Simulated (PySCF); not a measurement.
Compound: C3H4ClO (charge -1).
Atom-mapped SMILES: `[CH3:1]/[C:2]([Cl:3])=[CH:4]\[O-:5]` (hydrogens: H6, H7, H8 on C1; H9 on C4)

The same species was optimised twice, with GFN2-xTB and with PBE0-D3(BJ)/def2-SVP (PySCF), and the same property calculations (PySCF, gas phase) were run on both structures.

```json
{"coordinate": "C2=C4 (Å)", "GFN2-xTB": "1.357", "PBE0-D3(BJ)/def2-SVP": "1.386", "change": "+0.029"}
{"coordinate": "C1–H6 (Å)", "GFN2-xTB": "1.098", "PBE0-D3(BJ)/def2-SVP": "1.112", "change": "+0.014"}
{"coordinate": "C1–H7 (Å)", "GFN2-xTB": "1.089", "PBE0-D3(BJ)/def2-SVP": "1.103", "change": "+0.014"}
{"coordinate": "C1–H8 (Å)", "GFN2-xTB": "1.098", "PBE0-D3(BJ)/def2-SVP": "1.112", "change": "+0.014"}
{"coordinate": "C2–Cl3 (Å)", "GFN2-xTB": "1.770", "PBE0-D3(BJ)/def2-SVP": "1.784", "change": "+0.014"}
{"coordinate": "C4–H9 (Å)", "GFN2-xTB": "1.121", "PBE0-D3(BJ)/def2-SVP": "1.132", "change": "+0.011"}
{"coordinate": "C1–C2 (Å)", "GFN2-xTB": "1.491", "PBE0-D3(BJ)/def2-SVP": "1.481", "change": "-0.010"}
{"coordinate": "C4–O5 (Å)", "GFN2-xTB": "1.259", "PBE0-D3(BJ)/def2-SVP": "1.254", "change": "-0.005"}
{"coordinate": "C1–C2–C4 (°)", "GFN2-xTB": "127.2", "PBE0-D3(BJ)/def2-SVP": "124.6", "change": "-2.6"}
{"coordinate": "C2–C4–H9 (°)", "GFN2-xTB": "114.8", "PBE0-D3(BJ)/def2-SVP": "112.4", "change": "-2.4"}
{"coordinate": "C1–C2–Cl3 (°)", "GFN2-xTB": "114.1", "PBE0-D3(BJ)/def2-SVP": "115.9", "change": "+1.8"}
{"coordinate": "C2–C1–H8 (°)", "GFN2-xTB": "112.5", "PBE0-D3(BJ)/def2-SVP": "114.2", "change": "+1.7"}
{"coordinate": "C2–C1–H6 (°)", "GFN2-xTB": "112.5", "PBE0-D3(BJ)/def2-SVP": "114.2", "change": "+1.7"}
{"coordinate": "H6–C1–H8 (°)", "GFN2-xTB": "107.5", "PBE0-D3(BJ)/def2-SVP": "106.2", "change": "-1.3"}
{"coordinate": "O5–C4–H9 (°)", "GFN2-xTB": "118.7", "PBE0-D3(BJ)/def2-SVP": "119.9", "change": "+1.2"}
{"coordinate": "C2–C4–O5 (°)", "GFN2-xTB": "126.6", "PBE0-D3(BJ)/def2-SVP": "127.7", "change": "+1.1"}
```

Rotational constants: A = 7565, B = 2613, C = 1966 MHz (GFN2-xTB) against A = 7570, B = 2547, C = 1929 MHz (PBE0-D3(BJ)/def2-SVP). Point groups within 0.08 Å: Cs and Cs.

On the GFN2-xTB structure: HOMO (eV) 0.31 [PBE0/pcSseg-1]; LUMO (eV) 6.14 [PBE0/pcSseg-1]; GIAO shielding of C1 (ppm) 167.8 [PBE0/pcSseg-1]; GIAO shielding of C2 (ppm) 96.9 [PBE0/pcSseg-1]; GIAO shielding of Cl3 (ppm) 887.5 [PBE0/pcSseg-1]; GIAO shielding of C4 (ppm) 22.2 [PBE0/pcSseg-1]; GIAO shielding of O5 (ppm) 21.6 [PBE0/pcSseg-1].

What do these properties become on the PBE0-D3(BJ)/def2-SVP structure?

```json
{"property": "HOMO (eV)", "level": "PBE0/pcSseg-1", "on GFN2-xTB": "0.31", "on PBE0-D3(BJ)/def2-SVP": "0.27", "change": "-0.04"}
{"property": "LUMO (eV)", "level": "PBE0/pcSseg-1", "on GFN2-xTB": "6.14", "on PBE0-D3(BJ)/def2-SVP": "6.11", "change": "-0.03"}
{"property": "energy, GFN2-xTB geometry as zero (kcal/mol)", "level": "PBE0/pcSseg-1", "on GFN2-xTB": "0.0", "on PBE0-D3(BJ)/def2-SVP": "-0.6", "change": "-0.6"}
{"property": "GIAO shielding of C1 (ppm)", "level": "PBE0/pcSseg-1", "on GFN2-xTB": "167.8", "on PBE0-D3(BJ)/def2-SVP": "166.3", "change": "-1.5"}
{"property": "GIAO shielding of C2 (ppm)", "level": "PBE0/pcSseg-1", "on GFN2-xTB": "96.9", "on PBE0-D3(BJ)/def2-SVP": "89.1", "change": "-7.8"}
{"property": "GIAO shielding of Cl3 (ppm)", "level": "PBE0/pcSseg-1", "on GFN2-xTB": "887.5", "on PBE0-D3(BJ)/def2-SVP": "887.3", "change": "-0.2"}
{"property": "GIAO shielding of C4 (ppm)", "level": "PBE0/pcSseg-1", "on GFN2-xTB": "22.2", "on PBE0-D3(BJ)/def2-SVP": "19.8", "change": "-2.4"}
{"property": "GIAO shielding of O5 (ppm)", "level": "PBE0/pcSseg-1", "on GFN2-xTB": "21.6", "on PBE0-D3(BJ)/def2-SVP": "13.7", "change": "-7.9"}
```

The heavy atoms differ by 0.022 Å rms after alignment. Among all bonds C2=C4 changes most (+0.029 Å). Changes are differences of the printed values. Neither structure is proved a minimum here. Isolated species at its PBE0-D3(BJ)/def2-SVP geometry, gas phase.

Wall time of the runs with 9 atoms in the input: PBE0/pcSseg-1 NMR shielding (2 runs), 6.4 to 9 s each; PBE0-D3(BJ)/def2-SVP geometry optimisation, 24 s. They ran on one thread (processor not recorded). The times give a sense of scale, and aren't a controlled comparison.
